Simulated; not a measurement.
hcp Os: surface energy of the (0001) face by level of theory

No measured value is used here.

```json
[
 {"level (code)": "LDA", "value (J/m²)": "(withheld)"},
 {"level (code)": "PBE", "value (J/m²)": "2.95"},
 {"level (code)": "PBEsol", "value (J/m²)": "3.34"}
]
```

### Question
Fill in the missing entries.

### Answer

- LDA, value (J/m²): 3.47

Density-functional levels without +SOC have no spin–orbit coupling. Computed faces are unreconstructed. Each level is taken at its own relaxed cell. The program's density-functional and Hartree–Fock values are scalar-relativistic unless marked +SOC, with PAW data made under PBE.
